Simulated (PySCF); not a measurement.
Choosing a molecule for a target property.

Species are written as SMILES; each is one conformer at its optimised geometry, gas phase, non-relativistic unless stated. Electronic properties by PySCF.

The conformers computed, where there is a choice (atom-mapped SMILES and torsion angles):
- `[CH3:1][B:2]([CH3:3])[NH:4][SiH2:5][NH2:6]`: C1–B2–N4–Si5 179°, B2–N4–Si5–N6 151°, H–N6–Si5–N4 147°, H–N6–Si5–N4 -68°
- `[CH2:1]=[CH:2][S:3][CH3:4]`: C1–C2–S3–C4 -179°
- `[O:1]=[C:2]([F:3])[C:4](=[O:5])[F:6]`: O1–C2–C4–O5 -179°
- `[SiH3:1][C@@H:2]([GeH3:3])[c:4]1[cH:5][cH:6][cH:7][cH:8][n:9]1`: Si1–C2–C4–C5 78°
- `[O:1]=[CH:2][c:3]1[cH:4][cH:5][c:6]([F:7])[cH:8][cH:9]1`: O1–C2–C3–C4 -1°
- `[CH3:1][CH:2]([CH3:3])/[C:4]([F:5])=[P:6]/[C:7]([F:8])([F:9])[F:10]`: C1–C2–C4–F5 60°, C4–P6–C7–F8 62°

The conformers of `[SiH3]O[SiH](O[SiH3])O[SiH2]S` aren't listed.

**Question.** Wanted: electronic spatial extent ⟨r²⟩ about the centre of nuclear charge below 600 bohr² (CAM-B3LYP/def2-SVPD) and lowest singlet excitation above 5 eV (TDDFT CAM-B3LYP/def2-SVPD), at PBE0-D3(BJ)/def2-SVP geometries. Which candidate meets both?
A. `C[B@@H-]([PH3+])C#N`
B. `[SiH3][C@@H]([GeH3])c1ccccn1`
C. `CC(C)=S`
D. `C=CSC`
E. `O=C(F)C(=O)F`
F. `N[SiH2]NB(C)C`
G. `O=CC1=CC=C(F)C=C1`

**Answer.** D. Computed values:
| species | electronic spatial extent ⟨r²⟩ about the centre of nuclear charge | lowest singlet excitation |
| --- | --- | --- |
| CC(C)=S | 411 bohr² | 2.57 eV |
| C=CSC | 446 bohr² | 5.26 eV |
| O=C(F)C(=O)F | 466 bohr² | 4.46 eV |
| C[B@@H-]([PH3+])C#N | 656 bohr² | 6.82 eV |
| N[SiH2]NB(C)C | 1082 bohr² | 6.59 eV |
| O=CC1=CC=C(F)C=C1 | 1266 bohr² | 3.94 eV |
| [SiH3][C@@H]([GeH3])c1ccccn1 | 2203 bohr² | 5.15 eV |

**Question.** Wanted: dipole moment between 1 D and 3.4 D (CAM-B3LYP/def2-SVPD) and HOMO–LUMO gap below 9.5 eV (CAM-B3LYP/def2-SVPD), at PBE0-D3(BJ)/def2-SVP geometries. Which candidate meets both?
A. `CB(C)N[SiH2]N`
B. `CC(C)=S`
C. `C[B@@H-]([PH3+])C#N`
D. `CC(C)/C(F)=P/C(F)(F)F`
E. `O=C(F)C(=O)F`

**Answer.** B. Computed values:
```
              species  dipole moment  HOMO–LUMO gap
         O=C(F)C(=O)F         0.00 D        9.10 eV
        CB(C)N[SiH2]N         1.63 D        9.91 eV
              CC(C)=S         2.99 D        6.83 eV
CC(C)/C(F)=P/C(F)(F)F         3.86 D        7.94 eV
  C[B@@H-]([PH3+])C#N         6.59 D       10.12 eV
```

**Question.** Wanted: lowest triplet excitation (Tamm–Dancoff) between 3.8 eV and 6 eV (TDA CAM-B3LYP/def2-SVPD) and HOMO energy above -8.7 eV (CAM-B3LYP/def2-SVPD), at PBE0-D3(BJ)/def2-SVP geometries. Which candidate meets both?
A. `CC(C)=S`
B. `O=C(F)C(=O)F`
C. `CB(C)N[SiH2]N`
D. `C=CSC`
E. `[SiH3]O[SiH](O[SiH3])O[SiH2]S`
F. `[C@H]([GeH3])(c1ncccc1)[SiH3]`

**Answer.** F. Computed values:
```
                      species  lowest triplet excitation (Tamm–Dancoff)  HOMO energy
                      CC(C)=S                                   2.12 eV     -7.68 eV
                        C=CSC                                   3.68 eV     -7.39 eV
                 O=C(F)C(=O)F                                   3.86 eV    -11.36 eV
[C@H]([GeH3])(c1ncccc1)[SiH3]                                   4.12 eV     -8.44 eV
[SiH3]O[SiH](O[SiH3])O[SiH2]S                                   5.80 eV     -9.18 eV
                CB(C)N[SiH2]N                                   6.22 eV     -8.94 eV
```

**Question.** Wanted: vertical ionisation energy between 9.3 eV and 10 eV (ΔSCF CAM-B3LYP/def2-SVPD) and smallest rotational constant below 1 GHz (PBE0-D3(BJ)/def2-SVP), at PBE0-D3(BJ)/def2-SVP geometries. Which candidate meets both?
A. `O=C(F)C(=O)F`
B. `CC(C)/C(F)=P/C(F)(F)F`
C. `C=CSC`
D. `[SiH3][C@@H]([GeH3])c1ccccn1`
E. `N([SiH2]N)B(C)C`
F. `S=C(C)C`
G. `[PH3+][B@@H-](C#N)C`

**Answer.** B. Computed values:
```csv
species,vertical ionisation energy,smallest rotational constant
C=CSC,8.28 eV,2.979 GHz
S=C(C)C,8.59 eV,3.289 GHz
[SiH3][C@@H]([GeH3])c1ccccn1,8.98 eV,0.502 GHz
CC(C)/C(F)=P/C(F)(F)F,9.63 eV,0.597 GHz
N([SiH2]N)B(C)C,9.74 eV,1.142 GHz
[PH3+][B@@H-](C#N)C,10.62 eV,1.908 GHz
O=C(F)C(=O)F,12.65 eV,2.245 GHz
```

Wall times with 6 to 20 atoms in the input: PBE0-D3(BJ)/def2-SVP geometry optimisation (7 runs), 11 s to 12 min each; TDDFT CAM-B3LYP/def2-SVPD (9 runs), 18 s to 18 min each. They ran on one thread of various AMD EPYC, Arm Neoverse and Intel Xeon processors (where recorded). The times give a sense of scale, and aren't a controlled comparison. Some hosts were shared, so the times are rough.
